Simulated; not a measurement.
Input (wB97X/def2-TZVPD):

Input:
```yaml
crystal:
  periodic: [false, false, false]
  atoms:
    - {symbol: C, position_ang: [-0.00000000, -0.00000000, -0.49689011]}
    - {symbol: N, position_ang: [0.00000000, 0.00000000, 0.64927938]}
    - {symbol: H, position_ang: [-0.00000000, -0.00000000, -1.56361504]}
basis:
  gaussian:
    orbitals: def2-TZVPD
hamiltonian:
  xc: {name: wB97X}
total_charge: -1
magnetization: {spin_polarized: true, initial_magnetization: 1}
```

End of the output:

```
integrals: 0.02 GiB planned
404 factors; their error is unknown
integrals: 0.05 GiB planned
122 factors; integrals over basis functions are off by at most 7.7e-5 eV
mean field: 0.26 GiB planned
mean field evaluation 1: about -2539.9601 eV, gradient 1.1e1 eV
mean field evaluation 2: about -2540.7575 eV, gradient 6.7e0 eV
mean field evaluation 4: about -2540.9389 eV, gradient 1.5e0 eV
mean field evaluation 8: about -2540.9045 eV, gradient 1.4e-1 eV
mean field evaluation 16: about -2540.9054 eV, gradient 6.6e-3 eV
integrals: 0.07 GiB planned
a density is far from that of the atoms, so the factors are made again for it
589 factors; integrals over basis functions are off by at most 1.2e-3 eV
147 factors; integrals over basis functions are off by at most 1.2e-5 eV
mean field: 0.30 GiB planned
mean field evaluation 32: about -2540.9051 eV, gradient 1.8e-5 eV
mean field -2540.90506926 eV, -93.3765390079 hartree, gradient 2.8e-5 eV, S^2 0.750454; 0 other end points of the search recorded, 0 dependent functions left out
reference -2540.90507038 eV, -93.3765390492 hartree; 8, 7 occupied and 75, 76 virtual orbitals, 589 factors
Total energy: -2540.90507038 eV, -93.3765390492 hartree
```
